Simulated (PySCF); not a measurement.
# HS− (hydrosulfide): NEVPT2(8,8)/def2-TZVP

Aim: the vertical singlet–triplet gap of HS− (hydrosulfide) at NEVPT2(8,8)/def2-TZVP, from 2 runs. Input form: a Python script.

Program for the calculation: PySCF 2.14.0.

2 further runs of the same task are left out: 2 set aside as unsound or not needed.

### Step 1. Starting point

HS−: 2 atoms, total charge -1, spin state singlet. As SMILES, `[SH-]`. Geometry: relaxed at PBE0-D4/def2-TZVPD.

Bond lengths: S1–H2 1.346 Å.

### Step 2. The energy at NEVPT2(8,8)/def2-TZVP

Contents of run.py:

```python
import numpy
from pyscf import gto, scf, mp, mcscf, mrpt

mol = gto.M(
    atom=[
    ('S', (0.574700, -0.187900, 0.295500)),
    ('H', (-0.574700, 0.187900, -0.295500)),
],
    max_memory=1860,
    basis='def2-tzvp',
    verbose=3,
    charge=-1,
)

myscf = mol.RHF()
myscf.conv_tol = 1e-10
myscf.kernel()
if not myscf.converged:
    myscf = myscf.newton().run(myscf.mo_coeff, myscf.mo_occ)

pt = mp.MP2(scf.addons.convert_to_uhf(myscf)).run()
noons, natorbs = mcscf.addons.make_natural_orbitals(pt)
print('natural occupations', numpy.round(noons[:40], 4))
cas = mcscf.CASSCF(myscf, 8, 8)
cas.fix_spin_(ss=0.0)
cas.natorb = True
cas.kernel(natorbs)
e_pt2 = mrpt.NEVPT(cas).kernel()
e_final = cas.e_tot + e_pt2
print(f'total energy: {e_final:.8f} hartree')
```

Run with:

```bash
$ OMP_NUM_THREADS=1 python run.py
```

What it wrote:

```text
converged SCF energy = -398.127765572068
E(UMP2) = -398.412346911503  E_corr = -0.284581339435565
E(SCS-UMP2) = -398.406529263926  E_corr = -0.278763691857984
natural occupations [2.0000e+00 1.9992e+00 1.9979e+00 1.9979e+00 1.9977e+00 1.9782e+00
 1.9553e+00 1.9517e+00 1.9517e+00 2.8500e-02 1.8100e-02 1.8100e-02
 1.7900e-02 1.7900e-02 1.3500e-02 1.3500e-02 1.1400e-02 8.3000e-03
 2.8000e-03 1.8000e-03 1.7000e-03 1.7000e-03 1.6000e-03 1.6000e-03
 1.1000e-03 1.1000e-03 1.1000e-03 1.1000e-03 1.0000e-03 9.0000e-04
 9.0000e-04 8.0000e-04 8.0000e-04 6.0000e-04 5.0000e-04 4.0000e-04
 4.0000e-04 4.0000e-04 3.0000e-04 3.0000e-04]
CASSCF energy = -398.198871654449
CASCI E = -398.198871654449  E(CI) = -13.0321366402773  S^2 = 0.0000000
Sr    (-1)',   E = -0.04988141517585
Si    (+1)',   E = -0.00009833690955
Sijrs (0)  ,   E = -0.07398727447025
Sijr  (+1) ,   E = -0.00365945580098
Srsi  (-1) ,   E = -0.01573834392462
Srs   (-2) ,   E = -0.06220180493794
Sij   (+2) ,   E = -0.00009689956652
Sir   (0)' ,   E = -0.00489903239769
Nevpt2 Energy = -0.210562563183413
total energy: -398.40943422 hartree
```

Wall time 3.3 s (1 thread of Arm Neoverse V1, shared host); peak memory 0.14 GiB.

### Step 3. The triplet, same level

Contents of run.py:

```python
import numpy
from pyscf import gto, scf, mp, mcscf, mrpt

system = gto.M(
    atom='S 0.574700 -0.187900 0.295500; H -0.574700 0.187900 -0.295500',
    verbose=3,
    max_memory=1860,
    spin=2,
    charge=-1,
    basis='def2-tzvp',
)

mf = scf.ROHF(system)
mf.conv_tol = 1e-10
mf.kernel()
if not mf.converged:
    mf = mf.newton().run(mf.mo_coeff, mf.mo_occ)

pt = mp.MP2(scf.addons.convert_to_uhf(mf)).run()
noons, natorbs = mcscf.addons.make_natural_orbitals(pt)
print('natural occupations', numpy.round(noons[:40], 4))
cas = mcscf.CASSCF(mf, 8, 8)
cas.fix_spin_(ss=2.0)
cas.natorb = True
cas.kernel(natorbs)
e_pt2 = mrpt.NEVPT(cas).kernel()
e_tot = cas.e_tot + e_pt2
print(f'total energy: {e_tot:.8f} hartree')
```

Run with:

```bash
$ OMP_NUM_THREADS=1 python run.py
```

What it wrote:

```text
converged SCF energy = -397.970208062055
E(UMP2) = -398.235252621796  E_corr = -0.265044559741053
E(SCS-UMP2) = -398.228033022639  E_corr = -0.257824960583337
natural occupations [2.0000e+00 1.9992e+00 1.9979e+00 1.9978e+00 1.9977e+00 1.9756e+00
 1.9575e+00 1.9540e+00 9.9200e-01 9.9000e-01 1.9700e-02 1.7100e-02
 1.4500e-02 1.3200e-02 1.3000e-02 1.2700e-02 1.2600e-02 7.1000e-03
 6.4000e-03 3.0000e-03 1.8000e-03 1.7000e-03 1.6000e-03 1.6000e-03
 1.5000e-03 1.2000e-03 1.0000e-03 9.0000e-04 9.0000e-04 9.0000e-04
 9.0000e-04 7.0000e-04 7.0000e-04 7.0000e-04 5.0000e-04 5.0000e-04
 4.0000e-04 4.0000e-04 3.0000e-04 3.0000e-04]
CASSCF energy = -398.017787688347
CASCI E = -398.017787688347  E(CI) = -12.8475309371544  S^2 = 2.0000000
Sr    (-1)',   E = -0.06024722459731
Si    (+1)',   E = -0.00016067126193
Sijrs (0)  ,   E = -0.07353273774241
Sijr  (+1) ,   E = -0.00395799549151
Srsi  (-1) ,   E = -0.01642222960277
Srs   (-2) ,   E = -0.05731631123780
Sij   (+2) ,   E = -0.00006497383522
Sir   (0)' ,   E = -0.00491365047717
Nevpt2 Energy = -0.216615794246104
total energy: -398.23440348 hartree
```

Run time: 2.5 s. Hardware: 1 thread of Arm Neoverse V1, shared host; peak memory 0.14 GiB.

### Step 4. Summary of results

At NEVPT2(8,8)/def2-TZVP:

| quantity | value |
| --- | --- |
| singlet: total energy | -398.40943 Eh |
| singlet: HOMO energy (Hartree–Fock orbitals) | -2.07 eV |
| singlet: LUMO energy (Hartree–Fock orbitals) | 10.11 eV |
| singlet: HOMO–LUMO gap (to an unbound level, set by the basis) | 12.18 eV |
| triplet: total energy | -398.23440 Eh |
| vertical energy of the triplet above the singlet | 4.763 eV |

At this shape the triplet lies 4.76 eV (110 kcal/mol) above the singlet. For an anion a state so high probably lies above electron detachment. The HOMO (triplet) lies at positive energy, 7.25 eV: the electron is unbound at this level or held by a compact basis; values depend on the basis.
